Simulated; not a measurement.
## Surface energy of the (110) face (lowest termination tried) of zinc-blende CdS (metastable phase) at several levels of theory

No measured value is used here.

```json
[
 {"level (code)": "PBE", "value (J/m²)": "0.35"},
 {"level (code)": "PBEsol", "value (J/m²)": "0.43"},
 {"level (code)": "r²SCAN", "value (J/m²)": "0.46"}
]
```

Computed faces are unreconstructed. Each level is taken at its own relaxed cell. The program's density-functional and Hartree–Fock values are scalar-relativistic unless marked +SOC, with PAW data made under PBE.

The program is a code for electronic structure.
